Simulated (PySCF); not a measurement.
Numbering as in the mapped SMILES `[CH2:1]=[N:2][C:3]#[N:4]`. Hydrogens are named by the atom that carries them. Ha(C1) is cis to C3; Hb(C1) is trans to C3.

Method: shieldings: GIAO PBE/pcSseg-2, structure optimised with PBE0-D3(BJ)/def2-SVP, couplings computed with B3LYP/pcJ-1, in PySCF (one conformer, no solvent model, non-relativistic Hamiltonian).

Question: List the cross peaks expected in HSQC, COSY and HMBC spectra.

Answer: 

HSQC (one-bond C–H):
| δH | δC | 1J(C,H) (Hz) |
| --- | --- | --- |
| 8.40 (Ha(C1)) | 184.3 (C1) | 177 |
| 7.89 (Hb(C1)) | 184.3 (C1) | 198 |

COSY cross peaks (|J| ≥ 2 Hz):
| δH | δH | abs. J (Hz) | bonds |
| --- | --- | --- | --- |
| 8.40 (Ha(C1)) | 7.89 (Hb(C1)) | 19.2 | 2 |

HMBC (two and three bonds, |J| ≥ 2.5 Hz):
| δH | δC [abs. J in Hz] |
| --- | --- |
| 8.40 (Ha(C1)) | 122.7 (C3) [14.0] |
| 7.89 (Hb(C1)) | 122.7 (C3) [24.4] |

Scale: TMS for 1H and 13C (reference shieldings calculated alike).

Shifts are as computed, not scaled to solution data. Of 1211 compounds with measured shifts, 218 miss one by over three times the rms of a fit or turn the order of signals round; such compounds aren't used in these exercises.

Wall-clock times with 6 atoms in the input: B3LYP/pcJ-1 indirect spin-spin coupling, 6.2 s; PBE/pcSseg-2 NMR shielding, 11 s. They ran on one thread of Arm Neoverse V1. This isn't a like-for-like benchmark. The hosts were shared with other jobs.
